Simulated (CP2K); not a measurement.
# CH8BN (SMILES [BH3-][NH2+]C) at PM3

What is the vertical ionisation energy of CH8BN at PM3? 

The results are computed with CP2K 2026.2.

6 further runs of the same task are left out: 4 that didn't finish, 2 set aside as unsound or not needed.

**1. The molecule**

CH8BN: 11 atoms, total charge 0, spin state singlet. SMILES: `[BH3-][NH2+]C`. The coordinates come from a PBE0-D4/def2-TZVP relaxation.

Bond lengths: B1–N2 1.626 Å, N2–C3 1.469 Å, B1–H4 1.214 Å, B1–H5 1.214 Å, B1–H6 1.214 Å, N2–H7 1.016 Å, N2–H8 1.016 Å, C3–H9 1.089 Å, C3–H10 1.089 Å, C3–H11 1.092 Å. Some angles: B1–N2–C3 114.0°, B1–N2–H7 108.2°, B1–N2–H8 108.2°, C3–N2–H7 109.9°, C3–N2–H8 109.9°, N2–B1–H4 105.5°, N2–B1–H5 105.4°, N2–B1–H6 105.4°, N2–C3–H9 108.2°, N2–C3–H10 108.2°.

**2. A single-point energy at PM3**

Input file molecule.xyz:

```xyz
11

B     -0.828400     1.032000    -0.205100
N     -0.349500    -0.497500     0.070800
C      1.107800    -0.661100     0.155200
H     -2.040900     0.991000    -0.245400
H     -0.325100     1.341700    -1.265700
H     -0.402900     1.677500     0.731200
H     -0.783500    -0.815200     0.932300
H     -0.721000    -1.084700    -0.669900
H      1.475700    -0.024100     0.957600
H      1.543500    -0.317100    -0.781300
H      1.389800    -1.699400     0.341100
```

Input file gas.inp:

```
&FORCE_EVAL
  METHOD QS
  &DFT
    &QS
      METHOD PM3
      EPS_DEFAULT 1.0E-10
      &SE
        &COULOMB
          CUTOFF [angstrom] 50
          RC_RANGE [angstrom] 0
        &END COULOMB
        &EXCHANGE
          CUTOFF [angstrom] 50
          RC_RANGE [angstrom] 0
        &END EXCHANGE
      &END SE
    &END QS
    &POISSON
      PERIODIC NONE
      POISSON_SOLVER ANALYTIC
    &END POISSON
    ! SCF settings
    &SCF
      SCF_GUESS ATOMIC
      EPS_SCF 1.0E-06
      MAX_SCF 80
      ADDED_MOS 2
      &DIAGONALIZATION
        ALGORITHM STANDARD
      &END DIAGONALIZATION
      &MIXING
        METHOD DIRECT_P_MIXING
        ALPHA 0.4
      &END MIXING
    &END SCF
    ! extra output
    &PRINT
      &MOMENTS
        PERIODIC F
        REFERENCE COM
        MAX_MOMENT 1
      &END MOMENTS
      &MO ON
        ENERGIES T
        OCCUPATION_NUMBERS T
        NDIGITS 6
        &EACH
          QS_SCF 0
        &END EACH
        ADD_LAST NUMERIC
      &END MO
      &HIRSHFELD OFF
      &END HIRSHFELD
    &END PRINT
  &END DFT
  ! structure
  &SUBSYS
    &CELL
      ABC 11.6 11.4 10.2
      PERIODIC NONE
    &END CELL
    &TOPOLOGY
      COORD_FILE_NAME molecule.xyz
      COORD_FILE_FORMAT XYZ
      &CENTER_COORDINATES
      &END CENTER_COORDINATES
    &END TOPOLOGY
  &END SUBSYS
&END FORCE_EVAL
&GLOBAL
  PROJECT gas
  RUN_TYPE ENERGY
  PRINT_LEVEL MEDIUM
&END GLOBAL
```

Started as:

```
$ OMP_NUM_THREADS=1 cp2k.psmp -i gas.inp -o gas.out
```

What it wrote:

```text
CP2K| version string:                                       CP2K version 2026.2
[...]
 GLOBAL| Method name                                                        CP2K
[...]
 GLOBAL| Run type                                                         ENERGY
[...]
                             - Atoms:                                         11
[...]
                             - Spherical basis functions:                     20
[...]
 Number of electrons:                                                         20
[...]
     1 P_Mix/Diag. 0.40E+00    0.0     0.81177080       -11.4279487324 -1.14E+01
[...]
    18 DIIS/Diag.  0.14E-06    0.0     0.00000039       -16.9798083121 -2.84E-12
  *** SCF run converged in    18 steps ***
  Core-core repulsion energy [eV]:                           1124.79805401305043
  Core Hamiltonian energy [eV]:                              -667.24063011045394
  Two-electron integral energy [eV]:                        -1839.20301138889863
  Electronic energy [eV]:                                   -1586.84213580490336
  Total energy [eV]:                                         -462.04408179185288
  Atomic reference energy [eV]:                               461.81008759678946
  Heat of formation [kcal/mol]:                                -5.39603475517385
[...]
 SE_DIPOLE| Moment [Debye]         -1.86980970       4.81754403      -0.88298506
 SE_DIPOLE| Derivative [a.u.]       0.00000000       0.00000000       0.00000000
 ENERGY| Total FORCE_EVAL ( QS ) energy [hartree]            -16.979808312120380
[...]
```

Run time: 0.2 s. Hardware: 1 thread of Arm Neoverse V2, shared host.

**3. The doublet cation**

molecule.xyz is that of step 2.

Input file qs.inp:

```
&GLOBAL
    PROJECT qs
    RUN_TYPE ENERGY
    PRINT_LEVEL MEDIUM
&END GLOBAL
&FORCE_EVAL
    METHOD QUICKSTEP
    &DFT
        CHARGE 1
        MULTIPLICITY 2
        UNRESTRICTED_KOHN_SHAM T
        &QS
            METHOD PM3
            EPS_DEFAULT 1.0E-10
            &SE
                &COULOMB
                    CUTOFF [angstrom] 50
                    RC_RANGE [angstrom] 0
                &END COULOMB
                &EXCHANGE
                    CUTOFF [angstrom] 50
                    RC_RANGE [angstrom] 0
                &END EXCHANGE
            &END SE
        &END QS
        &POISSON
            PERIODIC NONE
            POISSON_SOLVER ANALYTIC
        &END POISSON
        &SCF
            SCF_GUESS ATOMIC
            EPS_SCF 1.0E-06
            MAX_SCF 80
            ADDED_MOS 2
            &DIAGONALIZATION
                ALGORITHM STANDARD
            &END DIAGONALIZATION
            &MIXING
                METHOD DIRECT_P_MIXING
                ALPHA 0.4
            &END MIXING
        &END SCF
        &PRINT
            &MOMENTS
                PERIODIC F
                REFERENCE COM
                MAX_MOMENT 1
            &END MOMENTS
            &MO ON
                ENERGIES T
                OCCUPATION_NUMBERS T
                NDIGITS 6
                &EACH
                    QS_SCF 0
                &END EACH
                ADD_LAST NUMERIC
            &END MO
            &HIRSHFELD OFF
            &END HIRSHFELD
        &END PRINT
    &END DFT
    &SUBSYS
        &CELL
            ABC [angstrom] 11.6 11.4 10.2
            PERIODIC NONE
        &END CELL
        &TOPOLOGY
            COORD_FILE_NAME molecule.xyz
            COORD_FILE_FORMAT XYZ
            &CENTER_COORDINATES
            &END CENTER_COORDINATES
        &END TOPOLOGY
    &END SUBSYS
&END FORCE_EVAL
```

Started as:

```
$ OMP_NUM_THREADS=1 cp2k.psmp qs.inp > qs.out
```

What it wrote:

```text
CP2K| version string:                                       CP2K version 2026.2
[...]
 GLOBAL| Method name                                                        CP2K
[...]
 GLOBAL| Run type                                                         ENERGY
[...]
                             - Atoms:                                         11
[...]
                             - Spherical basis functions:                     20
[...]
 Number of electrons:                                                         10
[...]
     1 P_Mix/Diag. 0.40E+00    0.0     0.40571507       -11.0783209258 -1.11E+01
[...]
    26 DIIS/Diag.  0.17E-06    0.0     0.00000076       -16.6257974462 -2.98E-10
  *** SCF run converged in    26 steps ***
  Core-core repulsion energy [eV]:                           1124.79805401305043
  Core Hamiltonian energy [eV]:                              -649.02457190078769
  Two-electron integral energy [eV]:                        -1856.36887668501413
  Electronic energy [eV]:                                   -1577.20901024329487
  Total energy [eV]:                                         -452.41095623024438
  Atomic reference energy [eV]:                               461.81008759678946
  Heat of formation [kcal/mol]:                               216.74913562950891
[...]
 SE_DIPOLE| Moment [Debye]          2.29240294       0.34633294       0.03059081
 SE_DIPOLE| Derivative [a.u.]       0.00000000       0.00000000       0.00000000
 ENERGY| Total FORCE_EVAL ( QS ) energy [hartree]            -16.625797446212598
[...]
```

It took 0.24 s on 1 thread of Arm Neoverse V2, shared host.

**4. What came out**

At PM3:

| quantity | value |
| --- | --- |
| singlet CH8BN: total energy | -16.97981 Eh |
| singlet CH8BN: dipole moment | 5.24 D |
| singlet CH8BN: HOMO energy | -10.25 eV |
| singlet CH8BN: LUMO energy | 1.32 eV |
| singlet CH8BN: HOMO–LUMO gap | 11.57 eV |
| singlet CH8BN: heat of formation | -5.4 kcal/mol |
| doublet cation: total energy | -16.62580 Eh |
| doublet cation: HOMO energy (highest over α and β) | -17.35 eV |
| doublet cation: LUMO energy (lowest over α and β) | -8.99 eV |
| doublet cation: heat of formation | 216.7 kcal/mol |
| vertical ionisation energy (to the doublet cation) | 9.633 eV |

What this shows: The vertical ionisation energy comes to 9.63 eV (929 kJ/mol).
